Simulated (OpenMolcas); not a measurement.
# One shape, several levels: doublet NClO−

Aim: a comparison of 4 runs (ROMP2/cc-pVDZ, ROMP2/cc-pCVDZ, ROMP2/cc-pVTZ, ROMP2/cc-pCVTZ) of doublet NClO−. 

The results are computed with OpenMolcas 26.06.

## Step 1: Starting point

The species is NClO− (3 atoms), meant as a doublet with charge -1. SMILES of the parent species: `O=NCl`. The coordinates come from a GFN2-xTB relaxation. That shape belongs to the parent species and isn't relaxed for this state.

Bond lengths: O1–N2 1.163 Å, N2–Cl3 1.793 Å. Angles: O1–N2–Cl3 115.6°.

## Step 2: The energy at ROMP2/cc-pVDZ (run 1)

job.input reads:

```
* ClNO ROMP2
>>> EXPORT MOLCAS_PRINT=2

&GATEWAY
 BasLib = $CurrDir
 Coord
 3
 bohr
 O      1.88112787    -0.61612631     0.96876810
 N      0.01107380    -1.04197609    -0.10595694
 Cl    -1.89220167     1.65812129    -0.86281115
 Basis = cc-pVDZ
 Group = NoSym

&SEWARD

&SCF
 UHF
 Charge = -1
 Spin = 2
 PrOrbitals = 1 1

&RASSCF
 FileOrb = $Project.UnaOrb
 Spin = 2
 Nactel = 1 0 0
 Inactive = 16
 Ras2 = 1
 OutOrbitals = Canonical
 OrbListing = Nothing

&CASPT2
 IPEA = 0.0
 Frozen = 7
```

The basis set cc-pVDZ is read from a file made from the Basis Set Exchange's data (not shown).

Launch:

```sh
$ export MOLCAS_MEM=1860
$ pymolcas job.input > job.log
```

The log of the run:

```text
--- Start Module: gateway ---
[...]
--- Stop Module: gateway /rc=_RC_ALL_IS_WELL_ ---
[...]
      Basis functions           46
[...]
       Convergence after  19 Iterations
[...]
::    Total SCF energy                               -588.7290337247
[...]
      Total spin, S                                     0.5066891733
[...]
--- Start Module: rasscf ---
[...]
      Number of active orbitals                  1
[...]
      Spin quantum number                      0.5
[...]
      Active orbitals                            1
[...]
      Number of CSFs                             1
[...]
      Number of root(s) required                 1
[...]
      Convergence after  9 iterations
[...]
      printout of CI-coefficients larger than  0.05 for root  1
      energy=    -588.722085
      conf/sym  1     Coeff  Weight
             1  u   1.00000 1.00000
      Natural orbitals and occupation numbers for root  1
      sym 1:   1.000000
      ************************************************************************************************************************
      *                                                    Final results                                                     *
[...]
::    RASSCF root number  1 Total energy:   -588.72208498
[...]
      Total electronic charge=   33.000000
      Total            charge=   -1.000000
[...]
      Dipole Moment (debye):
      Origin of the operator (angstrom)=   -0.2926    0.2732   -0.1316
                   X= -7.1316E-01               Y=  3.4000E-01               Z= -3.5583E-01           Total=  8.6650E-01
      Center of Charge (angstrom)
[...]
--- Stop Module: rasscf /rc=_RC_ALL_IS_WELL_ ---
--- Start Module: caspt2 ---
[...]
 ###    WARNING: User changed nr of frozen orbitals.                         ###
 ###############################################################################
[...]
      E2 (Variational):          -0.4853334981
      Total energy:            -589.2074184787
[...]
      Reference weight:           0.86258
[...]
::    CASPT2 Root  1     Total energy:   -589.20741848
[...]
--- Stop Module: caspt2 /rc=_RC_ALL_IS_WELL_ ---
[...]
```

Run time: 3.9 s. Hardware: 1 thread of Arm Neoverse V1, shared host; peak memory 0.38 GiB.

## Step 3: The energy at ROMP2/cc-pCVDZ (run 2)

job.inp reads:

```
&GATEWAY
BASLIB = $CurrDir
COORD
3
bohr
O      1.88112787    -0.61612631     0.96876810
N      0.01107380    -1.04197609    -0.10595694
Cl    -1.89220167     1.65812129    -0.86281115
BASIS = cc-pCVDZ
GROUP = NoSym
&SEWARD
&SCF
UHF
CHARGE = -1
SPIN = 2
PRORBITALS = 1 1
&RASSCF
FILEORB = $Project.UnaOrb
SPIN = 2
NACTEL = 1 0 0
INACTIVE = 16
RAS2 = 1
OUTORBITALS = Canonical
ORBLISTING = Nothing
&CASPT2
IPEA = 0.0
FROZEN = 7
```

The basis set cc-pCVDZ is read from a file made from the Basis Set Exchange's data (not shown).

Launch:

```sh
$ export MOLCAS_MEM=1860
$ pymolcas job.inp > job.log
```

The log of the run:

```text
--- Start Module: gateway ---
[...]
--- Stop Module: gateway /rc=_RC_ALL_IS_WELL_ ---
[...]
      Basis functions           63
[...]
       Convergence after  20 Iterations
[...]
::    Total SCF energy                               -588.7300954501
[...]
      Total spin, S                                     0.5067707722
[...]
--- Start Module: rasscf ---
[...]
      Number of active orbitals                  1
[...]
      Spin quantum number                      0.5
[...]
      Active orbitals                            1
[...]
      Number of CSFs                             1
[...]
      Number of root(s) required                 1
[...]
      Convergence after  9 iterations
[...]
      printout of CI-coefficients larger than  0.05 for root  1
      energy=    -588.723129
      conf/sym  1     Coeff  Weight
             1  u   1.00000 1.00000
      Natural orbitals and occupation numbers for root  1
      sym 1:   1.000000
      ************************************************************************************************************************
      *                                                    Final results                                                     *
[...]
::    RASSCF root number  1 Total energy:   -588.72312894
[...]
      Total electronic charge=   33.000000
      Total            charge=   -1.000000
[...]
      Dipole Moment (debye):
      Origin of the operator (angstrom)=   -0.2926    0.2732   -0.1316
                   X= -7.2327E-01               Y=  3.5036E-01               Z= -3.6028E-01           Total=  8.8072E-01
      Center of Charge (angstrom)
[...]
--- Stop Module: rasscf /rc=_RC_ALL_IS_WELL_ ---
[...]
--- Start Module: caspt2 ---
[...]
 ###    WARNING: User changed nr of frozen orbitals.                         ###
 ###############################################################################
[...]
      E2 (Variational):          -0.4939728681
      Total energy:            -589.2171018036
[...]
      Reference weight:           0.86156
[...]
::    CASPT2 Root  1     Total energy:   -589.21710180
[...]
--- Stop Module: caspt2 /rc=_RC_ALL_IS_WELL_ ---
[...]
```

It took 6 s on 1 thread of Arm Neoverse V1, shared host; peak memory 0.4 GiB.

Run 3 isn't shown in full; the table further down has it.

## Step 4: The energy at ROMP2/cc-pCVTZ (run 4)

job.inp reads:

```
&GATEWAY
BasLib=$CurrDir
Coord
3
bohr
O      1.88112787    -0.61612631     0.96876810
N      0.01107380    -1.04197609    -0.10595694
Cl    -1.89220167     1.65812129    -0.86281115
Basis=cc-pCVTZ
Group=NoSym
&SEWARD
&SCF
UHF
Charge=-1
Spin=2
PrOrbitals=1 1
&RASSCF
FileOrb=$Project.UnaOrb
Spin=2
Nactel=1 0 0
Inactive=16
Ras2=1
OutOrbitals=Canonical
OrbListing=Nothing
&CASPT2
IPEA=0.0
Frozen=7
```

The basis set cc-pCVTZ is read from a file made from the Basis Set Exchange's data (not shown).

Launch:

```sh
$ export MOLCAS_MEM=1860
$ pymolcas job.inp > job.log
```

The log of the run:

```text
--- Start Module: gateway ---
[...]
--- Stop Module: gateway /rc=_RC_ALL_IS_WELL_ ---
[...]
      Basis functions          145
[...]
       Convergence after  21 Iterations
[...]
::    Total SCF energy                               -588.7917160546
[...]
      Total spin, S                                     0.5089223433
[...]
--- Start Module: rasscf ---
[...]
      Number of active orbitals                  1
[...]
      Spin quantum number                      0.5
[...]
      Active orbitals                            1
[...]
      Number of CSFs                             1
[...]
      Number of root(s) required                 1
[...]
      Convergence after  9 iterations
[...]
      printout of CI-coefficients larger than  0.05 for root  1
      energy=    -588.783677
      conf/sym  1     Coeff  Weight
             1  u   1.00000 1.00000
      Natural orbitals and occupation numbers for root  1
      sym 1:   1.000000
      ************************************************************************************************************************
      *                                                    Final results                                                     *
[...]
::    RASSCF root number  1 Total energy:   -588.78367708
[...]
      Total electronic charge=   33.000000
      Total            charge=   -1.000000
[...]
      Dipole Moment (debye):
      Origin of the operator (angstrom)=   -0.2926    0.2732   -0.1316
                   X= -7.3044E-01               Y=  3.5196E-01               Z= -3.6405E-01           Total=  8.8879E-01
      Center of Charge (angstrom)
[...]
--- Stop Module: rasscf /rc=_RC_ALL_IS_WELL_ ---
[...]
--- Start Module: caspt2 ---
[...]
 ###    WARNING: User changed nr of frozen orbitals.                         ###
 ###############################################################################
[...]
      E2 (Variational):          -0.6478466583
      Total energy:            -589.4315237393
[...]
      Reference weight:           0.83305
[...]
::    CASPT2 Root  1     Total energy:   -589.43152374
[...]
--- Stop Module: caspt2 /rc=_RC_ALL_IS_WELL_ ---
[...]
```

Wall time 80 s (1 thread of Arm Neoverse V1, shared host); peak memory 1.2 GiB.

## Step 5: Overview of the runs

```csv
run,level,energy (Eh),wall time
1,ROMP2/cc-pVDZ,-589.207418,3.9 s
2,ROMP2/cc-pCVDZ,-589.217102,6 s
3,ROMP2/cc-pVTZ,-589.420760,18 s
4,ROMP2/cc-pCVTZ,-589.431524,80 s
```

## Step 6: Outcome

| quantity | value |
| --- | --- |
| run 4: total energy | -589.43152 Eh |

Over the runs the total energy spans 6.098 eV. All runs together took 1.8 min, the longest 80 s.
